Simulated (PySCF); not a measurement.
PySCF input (CCSD(T)/cc-pVDZ):

```python
from pyscf import gto, scf, mp, cc as ccmod

mol = gto.M(
    atom='''
    Si    0.13481390   -0.00182868    0.00000152
    H    -0.95884006   -1.10354087    0.01036727
    H    -0.92855461    1.12914243   -0.01038861
    ''',
    basis='cc-pvdz',
    charge=-1,
    spin=1,
    verbose=4,
)

mf = scf.UHF(mol)
mf.conv_tol = 1e-10
mf.max_cycle = 100
mf.kernel()
mo, _, stable, _ = mf.stability(return_status=True)
if not stable:
    mf.kernel(mf.make_rdm1(mo, mf.mo_occ))
mp2 = mp.MP2(mf, frozen=5).run()
cc = ccmod.CCSD(mf, frozen=5)
cc.max_cycle = 100
cc.kernel()
et = cc.ccsd_t()
print(f'E(CCSD(T)) = {cc.e_tot + et:.9f}')
```

Output:

```
PySCF version 2.14.0

[INPUT] verbose = 4
[INPUT] num. atoms = 3
[INPUT] num. electrons = 17
[INPUT] charge = -1
[INPUT] spin (= nelec alpha-beta = 2S) = 1
[INPUT] symmetry False subgroup None
[INPUT] Mole.unit = angstrom
[INPUT] Symbol           X                Y                Z      unit          X                Y                Z       unit  Magmom
[INPUT]  1 Si     0.134813900000  -0.001828680000   0.000001520000 AA    0.254761348785  -0.003455704369   0.000002872384 Bohr   0.0
[INPUT]  2 H     -0.958840060000  -1.103540870000   0.010367270000 AA   -1.811945110662  -2.085390011564   0.019591300959 Bohr   0.0
[INPUT]  3 H     -0.928554610000   1.129142430000  -0.010388610000 AA   -1.754713904602   2.133769948326  -0.019631627715 Bohr   0.0

nuclear repulsion = 9.78151291499523
number of shells = 11
number of NR pGTOs = 55
number of NR cGTOs = 28
basis = cc-pvdz
ecp = {}

******** <class 'pyscf.scf.uhf.UHF'> ********
method = UHF
initial guess = minao
damping factor = 0
level_shift factor = 0
DIIS = <class 'pyscf.scf.diis.CDIIS'>
diis_start_cycle = 1
diis_space = 8
diis_damp = 0
SCF conv_tol = 1e-10
SCF conv_tol_grad = None
SCF max_cycles = 100
direct_scf = True
direct_scf_tol = 1e-13
number electrons alpha = 9  beta = 8
Set gradient conv threshold to 1e-05
init E= -289.6645039589
  alpha nocc = 9  HOMO = -0.0693726097160026  LUMO = 0.12015083258456
  beta  nocc = 8  HOMO = -0.210557973734508  LUMO = -0.0693726097160026

WARN: HOMO -0.0693726097160026 >= LUMO -0.0693726097160026

cycle= 1 E= -290.014336029795  delta_E= -0.35  |g|= 0.105  |ddm|= 0.978
  alpha nocc = 9  HOMO = -0.00786668685732561  LUMO = 0.391795764787502
  beta  nocc = 8  HOMO = -0.0465699540041662  LUMO = 0.310495070461819
  HOMO = -0.00786668685733  LUMO = 0.310495070462  gap/eV = 8.66306
cycle= 2 E= -290.027776864186  delta_E= -0.0134  |g|= 0.0309  |ddm|= 0.265
  alpha nocc = 9  HOMO = -0.0329343289879493  LUMO = 0.378778827638364
  beta  nocc = 8  HOMO = -0.071119773409777  LUMO = 0.295690711984
  HOMO = -0.0329343289879  LUMO = 0.295690711984  gap/eV = 8.94234
cycle= 3 E= -290.029155636425  delta_E= -0.00138  |g|= 0.0107  |ddm|= 0.0787
  alpha nocc = 9  HOMO = -0.0326847879925491  LUMO = 0.381326537298456
  beta  nocc = 8  HOMO = -0.0690512640586909  LUMO = 0.301041189393745
  HOMO = -0.0326847879925  LUMO = 0.301041189394  gap/eV = 9.08115
cycle= 4 E= -290.029396242854  delta_E= -0.000241  |g|= 0.0037  |ddm|= 0.0405
  alpha nocc = 9  HOMO = -0.0336479153981943  LUMO = 0.381581477551773
  beta  nocc = 8  HOMO = -0.0694171875150964  LUMO = 0.302128745233607
  HOMO = -0.0336479153982  LUMO = 0.302128745234  gap/eV = 9.13695
cycle= 5 E= -290.029432105686  delta_E= -3.59e-05  |g|= 0.000986  |ddm|= 0.0199
  alpha nocc = 9  HOMO = -0.0339861429824824  LUMO = 0.381530748817004
  beta  nocc = 8  HOMO = -0.0697254442808943  LUMO = 0.302150166338197
  HOMO = -0.0339861429825  LUMO = 0.302150166338  gap/eV = 9.14673
cycle= 6 E= -290.029434844603  delta_E= -2.74e-06  |g|= 0.000222  |ddm|= 0.00616
  alpha nocc = 9  HOMO = -0.03400518491918  LUMO = 0.381531789057747
  beta  nocc = 8  HOMO = -0.0697730638968017  LUMO = 0.30216098582172
  HOMO = -0.0340051849192  LUMO = 0.302160985822  gap/eV = 9.14755
cycle= 7 E= -290.029434979668  delta_E= -1.35e-07  |g|= 4.51e-05  |ddm|= 0.00136
  alpha nocc = 9  HOMO = -0.034002951198143  LUMO = 0.38154254218241
  beta  nocc = 8  HOMO = -0.0697608439469373  LUMO = 0.302164837947196
  HOMO = -0.0340029511981  LUMO = 0.302164837947  gap/eV = 9.14759
cycle= 8 E= -290.029434984564  delta_E= -4.9e-09  |g|= 1.28e-05  |ddm|= 0.00023
  alpha nocc = 9  HOMO = -0.034003666408434  LUMO = 0.381542459750812
  beta  nocc = 8  HOMO = -0.0697597746611907  LUMO = 0.302164201241667
  HOMO = -0.0340036664084  LUMO = 0.302164201242  gap/eV = 9.14759
cycle= 9 E= -290.029434984991  delta_E= -4.27e-10  |g|= 4.32e-06  |ddm|= 6.69e-05
  alpha nocc = 9  HOMO = -0.034003805303112  LUMO = 0.381542322296502
  beta  nocc = 8  HOMO = -0.0697585928766422  LUMO = 0.302164051576328
  HOMO = -0.0340038053031  LUMO = 0.302164051576  gap/eV = 9.14759
cycle= 10 E= -290.029434985049  delta_E= -5.88e-11  |g|= 1.55e-06  |ddm|= 2.87e-05
  alpha nocc = 9  HOMO = -0.0340037590894173  LUMO = 0.381542357472248
  beta  nocc = 8  HOMO = -0.0697584735978429  LUMO = 0.302164179677983
  HOMO = -0.0340037590894  LUMO = 0.302164179678  gap/eV = 9.14760
Extra cycle  E= -290.029434985055  delta_E= -5.51e-12  |g|= 1.1e-06  |ddm|= 5.11e-06
converged SCF energy = -290.029434985055  <S^2> = 0.76781884  2S+1 = 2.0177402
uhf_internal: lowest eigs of H = [0.16704667 0.18985087 0.29731748]
<class 'pyscf.scf.uhf.UHF'> wavefunction is stable in the internal stability analysis

******** <class 'pyscf.mp.ump2.UMP2'> ********
nocc = (np.int64(4), np.int64(3)), nmo = (23, 23)
frozen orbitals 5
E(UMP2) = -290.125794253915  E_corr = -0.0963592688604139
E(SCS-UMP2) = -290.131974168085  E_corr = -0.102539183029608
E_corr(same-spin) = -0.0151060841571797
E_corr(oppo-spin) = -0.0812531847032343

******** <class 'pyscf.cc.uccsd.UCCSD'> ********
CC2 = 0
CCSD nocc = (np.int64(4), np.int64(3)), nmo = (23, 23)
frozen orbitals 5
max_cycle = 100
direct = 0
conv_tol = 1e-07
conv_tol_normt = 1e-06
diis_space = 6
diis_start_cycle = 0
diis_start_energy_diff = 1e+09
Init t2, MP2 energy = -0.0963592684234214
Init E_corr(UCCSD) = -0.0963592684251091
cycle = 1  E_corr(UCCSD) = -0.115170368724145  dE = -0.0188111003  norm(t1,t2) = 0.0587893
cycle = 2  E_corr(UCCSD) = -0.120030312452431  dE = -0.00485994373  norm(t1,t2) = 0.0225645
cycle = 3  E_corr(UCCSD) = -0.122735470568992  dE = -0.00270515812  norm(t1,t2) = 0.0107855
cycle = 4  E_corr(UCCSD) = -0.122624832077281  dE = 0.000110638492  norm(t1,t2) = 0.00252784
cycle = 5  E_corr(UCCSD) = -0.122631800537758  dE = -6.96846048e-06  norm(t1,t2) = 0.000678984
cycle = 6  E_corr(UCCSD) = -0.122634039027499  dE = -2.23848974e-06  norm(t1,t2) = 0.000199214
cycle = 7  E_corr(UCCSD) = -0.122633420827014  dE = 6.18200485e-07  norm(t1,t2) = 7.62328e-05
cycle = 8  E_corr(UCCSD) = -0.122633862933154  dE = -4.4210614e-07  norm(t1,t2) = 2.1012e-05
cycle = 9  E_corr(UCCSD) = -0.122633928299116  dE = -6.53659619e-08  norm(t1,t2) = 9.18764e-06
cycle = 10  E_corr(UCCSD) = -0.122633809733559  dE = 1.18565557e-07  norm(t1,t2) = 2.55357e-06
cycle = 11  E_corr(UCCSD) = -0.122633807688904  dE = 2.04465468e-09  norm(t1,t2) = 8.17035e-07
UCCSD converged
E(UCCSD) = -290.1520687927439  E_corr = -0.122633807688904
UCCSD(T) correction = -0.00259443320886537
E(CCSD(T)) = -290.154663226
```
